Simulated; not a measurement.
System: zinc-blende HgSe. Method: LC-ωPBE (plane waves, PAW).

Input:

Input:
```yaml
crystal:
  lattice:
    - [0.0, 3.056042494, 3.056042494]
    - [3.056042494, 0.0, 3.056042494]
    - [3.056042494, 3.056042494, 0.0]
  atoms:
    - { symbol: Hg, position: [0.0, 0.0, 0.0] }
    - { symbol: Se, position: [0.25, 0.25, 0.25] }
basis:
  ecutwfc: 460
  ecutrho_ratio: 4
  xc_grid: 2
kpoints:
  mp_grid: { grid: [8, 8, 8] }
hamiltonian:
  xc: lc_wpbe
  dispersion: none
  pseudopotentials: { kind: paw }
scf:
  occupations: { method: fermi_dirac, width: 0.01 }
  convergence: { dr2_threshold: 0.0000000002 }
output:
  forces: true
  stress: true
  eigenvalues: true
```

Output (set-up and result lines):

```
WARN output.stress: scf.exx.energy_threshold = 1e-6 eV is looser than the 2e-8 eV advised for a stress under a hybrid functional (1e-8 eV for each atom of the …
Crystal: 2 atoms, lattice volume = 57.083 Å³
Basis set: ecut = 460 eV, 1243 PW (Γ), exchange–correlation on 64×64×64 points (8 copies of the dense FFT grid, shifted against one another)
Bands: 22, of which v1, the nominal top of the filled ones, is band 18 counted from 1 (17 counted from 0)
Symmetry: 24 space group operations
Space group: F-43m (ITA 216), of the structure as read, at distance tolerance 3.9e-5 Å
k-points: 29 of 512 (time reversal used)
SCF iter   1: F=—  HF=-19282.913594 eV  |F-HF|=—  |Δ(HF+E_count)|=         —  Δρ=1.30e-3  dr2=1.64e-3
SCF iter   2: F=—  HF=-19282.913599 eV  |F-HF|=—  |Δ(HF+E_count)|=   5.31e-6  Δρ=5.49e-4  dr2=1.65e-4
  ...
SCF 1 converged in 7 iterations: F = -19282.913698 eV  dr2 = 1.86e-10
Crystal: 2 atoms, lattice volume = 57.083 Å³
Initial density: handed on by an earlier stage of this run
Functional: x = pbe(κ = 0.804, μ = 0.2195149727645171) + 1 (exact − pbe) at long range (ω = 0.7558904498503081 Å⁻¹), c = pbe(β = 0.06672455060314922)
SCF 2 converged in 8 iterations: F = -19273.059396 eV  dr2 = 1.89e-11
Crystal: 2 atoms, lattice volume = 57.083 Å³
SCF 3 converged in 7 iterations: F = -19273.185169 eV  dr2 = 3.92e-12
Crystal: 2 atoms, lattice volume = 57.083 Å³
Crystal: 2 atoms, lattice volume = 57.083 Å³
Crystal: 2 atoms, lattice volume = 57.083 Å³
SCF iter   3: F=—  HF=-19273.208028 eV  |F-HF|=—  |Δ(HF+E_count)|=   1.07e-9  Δρ=4.27e-7  dr2=2.58e-10
SCF iter   4: F=-19273.208028 eV  HF=-19273.208028 eV  |F-HF|=2.91e-11  |Δ(HF+E_count)|=  1.46e-11  Δρ=1.89e-7  dr2=4.53e-11
SCF 6 converged in 4 iterations: F = -19273.208028 eV  dr2 = 4.53e-11
Free energy (F): -19273.208028 eV
Internal energy: -19273.208028 eV  (E = F + TS)
E sigma→0 (E₀):  -19273.208028 eV
Fermi energy:    7.774070 eV
--- Stress (GPa, compression-positive) ---
       -1.530311       0.000000      -0.000000
       -0.000000      -1.530311       0.000000
       -0.000000       0.000000      -1.530311
  P = ⅓ Tr σ = -1.5303 GPa (-15.303 kbar)
```

The cell is one volume of an energy–volume scan, off the minimum.

The PAW data were made under PBE.

The program is an electronic-structure code.
